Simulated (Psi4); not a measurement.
# CHO2 (SMILES [O]C=O): UB97-D/6-311++G(d,p)

Aim: the energy change on altering one bond length of CHO2 at UB97-D/6-311++G**, from 2 runs. 

The results are computed with Psi4 1.11.

2 further runs of the same task are left out: 2 set aside as unsound or not needed.

## (1) The system as given

CHO2 has 4 atoms, charge 0, and is taken as a doublet. As SMILES, `[O]C=O`. The coordinates come from a PBE0-D4/def2-TZVP relaxation.

Bond lengths: O1–C2 1.215 Å, C2–O3 1.215 Å, C2–H4 1.171 Å. Angles: O1–C2–O3 145.7°, O1–C2–H4 107.1°, O3–C2–H4 107.1°.

## (2) The response to a field at UB97-D/6-311++G(d,p)

input.dat

```
memory 1.6 GB

molecule geom {
  0 2
  O
  C 1 R2
  O 2 R3 1 A3
  H 2 R4 3 A4 1 D4

  R2 = 1.214567
  R3 = 1.21456
  A3 = 145.7459
  R4 = 1.170828
  A4 = 107.11907
  D4 = -179.99321
  units angstrom
}

set basis 6-311++G**
set reference uks
set scf_type direct

result, w = properties('b97-d', properties=['dipole_polarizabilities'], return_wfn=True)
print_variables()
```

On the command line:

```bash
$ psi4 input.dat output.dat -n 1
```

output.dat (excerpt; [...] marks lines left out):

```text
[...]
  Running in c1 symmetry.
[...]
  Nuclear repulsion =   63.539033169826681
[...]
  Multiplicity = 2
[...]
  Nalpha       = 12
  Nbeta        = 11
[...]
    Number of basis functions: 73
[...]
   @DF-UKS iter   1:  -188.86169941672983   -1.86085e-01   9.35453e-03 ADIIS/DIIS
[...]
   @UKS iter  12:  -189.03777940791008   -1.52886e-09   1.97732e-07 DIIS
[...]
   @S^2 Observed:                7.537363048E-01
[...]
    Orbital Energies [Eh]
    ---------------------
    Alpha Occupied:
       1A    -18.819931     2A    -18.819897     3A    -10.067210
       4A     -1.065654     5A     -1.008075     6A     -0.579027
       7A     -0.488105     8A     -0.464783     9A     -0.446242
      10A     -0.329362    11A     -0.325084    12A     -0.289952
    Alpha Virtual:
      13A     -0.047510    14A     -0.017322    15A      0.016159
      16A      0.042719    17A      0.043430    18A      0.083708
      19A      0.110371    20A      0.161244    21A      0.166518
      22A      0.181705    23A      0.201093    24A      0.233281
      25A      0.247441    26A      0.261419    27A      0.277898
[...]
  @UKS Final Energy:  -189.03777940791008
   => Energetics <=
    Nuclear Repulsion Energy =             63.5390331698266806
    One-Electron Energy =                -384.0652787854461394
    Two-Electron Energy =                 154.2960118273777255
    DFT Exchange-Correlation Energy =     -22.8072490659236422
    Empirical Dispersion Energy =          -0.0002965537447073
    VV10 Nonlocal Energy =                  0.0000000000000000
    Total Energy =                       -189.0377794079100795
[...]
 Multipole Moments:
 ------------------------------------------------------------------------------------
     Multipole            Electronic (a.u.)      Nuclear  (a.u.)        Total (a.u.)
 ------------------------------------------------------------------------------------
 L = 1.  Multiply by 2.5417464519 to convert [e a0] to [Debye]
 Dipole X            :         -0.0000876            0.0001215            0.0000339
 Dipole Y            :         -0.6814211            1.2520223            0.5706012
 Dipole Z            :         -0.2102335            0.3859782            0.1757446
 Magnitude           :                                                    0.5970527
[...]
```

It took 15 s on 1 thread of Intel Xeon 6975P-C (Granite Rapids), shared host; peak memory 0.37 GiB.

## (3) The distorted shape, same level

run.py

```python
import psi4

psi4.set_memory('1600 MB')
psi4.set_num_threads(1)
psi4.set_output_file('cho2.out', False)

m = psi4.geometry("""
0 2
O
C 1 1.214567
O 2 1.0931 1 145.7459
H 2 1.170828 3 107.11907 1 -179.99323
""")

psi4.set_options(dict(basis='6-311++G**', reference='uks', scf_type='direct'))

E = psi4.properties('b97-d', properties=['dipole_polarizabilities'])
print(f'total energy {E:.8f} hartree = {E * 27.211386:.5f} eV')
for k, v in sorted(psi4.core.scalar_variables().items()):
    print(f'{k:45s} {v:18.10f}')
```

On the command line:

```bash
$ python run.py
```

cho2.out (excerpt; [...] marks lines left out):

```text
[...]
  Running in c1 symmetry.
[...]
  Nuclear repulsion =   66.746489073178978
[...]
  Multiplicity = 2
[...]
  Nalpha       = 12
  Nbeta        = 11
[...]
    Number of basis functions: 73
[...]
   @DF-UKS iter   1:  -188.78960608965016    4.68983e-02   1.04477e-02 DIIS/ADIIS
[...]
   @UKS iter  13:  -189.00561031809846   -9.78446e-10   6.02918e-07 DIIS
[...]
   @S^2 Observed:                7.534387448E-01
[...]
    Orbital Energies [Eh]
    ---------------------
    Alpha Occupied:
       1A    -18.808318     2A    -18.807445     3A    -10.049505
       4A     -1.111854     5A     -1.018379     6A     -0.582572
       7A     -0.493553     8A     -0.472978     9A     -0.467835
      10A     -0.327577    11A     -0.323954    12A     -0.282054
    Alpha Virtual:
      13A     -0.015767    14A     -0.013250    15A      0.017356
      16A      0.041258    17A      0.043590    18A      0.083399
      19A      0.116149    20A      0.161930    21A      0.168662
      22A      0.182647    23A      0.227867    24A      0.233578
      25A      0.250247    26A      0.263651    27A      0.278282
[...]
  @UKS Final Energy:  -189.00561031809846
   => Energetics <=
    Nuclear Repulsion Energy =             66.7464890731789779
    One-Electron Energy =                -390.2405929292513633
    Two-Electron Energy =                 157.4171480842856283
    DFT Exchange-Correlation Energy =     -22.9284434456150592
    Empirical Dispersion Energy =          -0.0002111006966403
    VV10 Nonlocal Energy =                  0.0000000000000000
    Total Energy =                       -189.0056103180984621
[...]
 Multipole Moments:
 ------------------------------------------------------------------------------------
     Multipole            Electronic (a.u.)      Nuclear  (a.u.)        Total (a.u.)
 ------------------------------------------------------------------------------------
 L = 1.  Multiply by 2.5417464519 to convert [e a0] to [Debye]
 Dipole X            :         -0.0000915            0.0001211            0.0000297
 Dipole Y            :         -0.7446503            1.2293356            0.4846853
 Dipole Z            :         -0.0965356            0.4192930            0.3227574
 Magnitude           :                                                    0.5823162
[...]
```

The script printed:

```text
total energy -189.00561032 hartree = -5143.10462 eV
B97-D DISPERSION CORRECTION ENERGY                 -0.0002111007
CURRENT ENERGY                                   -189.0056103181
CURRENT REFERENCE ENERGY                         -189.0056103181
DD SOLVATION ENERGY                                 0.0000000000
DFT FUNCTIONAL TOTAL ENERGY                      -189.0053992174
DFT TOTAL ENERGY                                 -189.0056103181
DFT VV10 ENERGY                                     0.0000000000
DFT XC ENERGY                                     -22.9284434456
DIPOLE POLARIZABILITY XX                           11.1019290638
DIPOLE POLARIZABILITY XY                            0.0005745809
DIPOLE POLARIZABILITY XZ                            0.0002771590
DIPOLE POLARIZABILITY YX                            0.0005744890
DIPOLE POLARIZABILITY YY                           18.7904263221
DIPOLE POLARIZABILITY YZ                           -2.3749857988
DIPOLE POLARIZABILITY ZX                            0.0002770941
DIPOLE POLARIZABILITY ZY                           -2.3749878114
DIPOLE POLARIZABILITY ZZ                           31.5490187799
DISPERSION CORRECTION ENERGY                       -0.0002111007
GRID ELECTRONS ALPHA                               12.0000010494
GRID ELECTRONS BETA                                11.0000016210
GRID ELECTRONS TOTAL                               23.0000026704
NUCLEAR REPULSION ENERGY                           66.7464890732
ONE-ELECTRON ENERGY                              -390.2405929293
PCM POLARIZATION ENERGY                             0.0000000000
PE ENERGY                                           0.0000000000
SCF ITERATION ENERGY                             -189.0056103181
SCF ITERATIONS                                     13.0000000000
SCF TOTAL ENERGY                                 -189.0056103181
TWO-ELECTRON ENERGY                               157.4171480843
XC GRID RADIAL POINTS                              75.0000000000
XC GRID SPHERICAL POINTS                          302.0000000000
XC GRID TOTAL POINTS                            88384.0000000000
```

Wall time 16 s (1 thread of Intel Xeon 6975P-C (Granite Rapids), shared host); peak memory 0.37 GiB.

## (4) Summary of results

At UB97-D/6-311++G**:

| quantity | value |
| --- | --- |
| first shape: total energy | -189.03778 Eh |
| first shape: dipole moment | 1.52 D |
| first shape: HOMO energy (highest over α and β) | -7.89 eV |
| first shape: LUMO energy (lowest over α and β) | -6.62 eV |
| first shape: dispersion energy | -0.78 kJ/mol |
| first shape: ⟨S²⟩ | 0.754 |
| first shape: mean static polarisability | 21.8 bohr³ |
| distorted shape: total energy | -189.00561 Eh |
| distorted shape: dipole moment | 1.48 D |
| distorted shape: HOMO energy (highest over α and β) | -7.68 eV |
| distorted shape: LUMO energy (lowest over α and β) | -6.40 eV |
| distorted shape: dispersion energy | -0.55 kJ/mol |
| distorted shape: ⟨S²⟩ | 0.753 |
| distorted shape: mean static polarisability | 20.5 bohr³ |
| energy change with the C2–O3 bond shortened from 1.215 to 1.093 Å | 0.875 eV |

In words: With the C2–O3 bond shortened from 1.215 to 1.093 Å the energy rises by 0.88 eV (20.2 kcal/mol). The first shape isn't relaxed at this level, so the change isn't measured from a minimum.
